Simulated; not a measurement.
How the enthalpy of formation of 1T (CdI2-type) HfSe2 moves with the method

No measured value is used here.

| level (code) | value (eV/atom) |
|---|---|
| LDA | -1.322 |
| PBE | -1.341 |
| PBEsol | -1.322 |
| PBE-D3(BJ) | ? |
| PBE-D4 | -1.322 |
| PBEsol-D3(BJ) | ? |
| rVV10 | ? |
| r²SCAN | -1.554 |
| r²SCAN-D4 | -1.552 |
| HSE06 | -1.538 |
| PBE0 | -1.543 |
| r²SCANh | ? |

Q: Complete the blanks.

A: 
- PBE-D3(BJ), value (eV/atom): -1.328
- PBEsol-D3(BJ), value (eV/atom): -1.303
- rVV10, value (eV/atom): -1.279
- r²SCANh, value (eV/atom): -1.606

Density-functional levels without +SOC have no spin–orbit coupling, which shifts binding energies of heavy elements. LDA: LDA has no dispersion term either, though it tends to give short spacings of layers, chains or molecules. PBE, r²SCAN: for a layered or molecular solid the relaxed cell lies over 5 % above the published volume, where the minimum can be shallow. PBE, r²SCAN: an element that serves as reference has a cell well above its measured volume. PBE, PBEsol, r²SCAN, HSE06, PBE0, r²SCANh: the cell comes from a level without a dispersion term, which matters for the spacing of layers, chains or molecules. Each level is taken at its own relaxed cell. Cutoffs and k meshes differ between the levels. The program's density-functional and Hartree–Fock values are scalar-relativistic unless marked +SOC, with PAW data made under PBE.
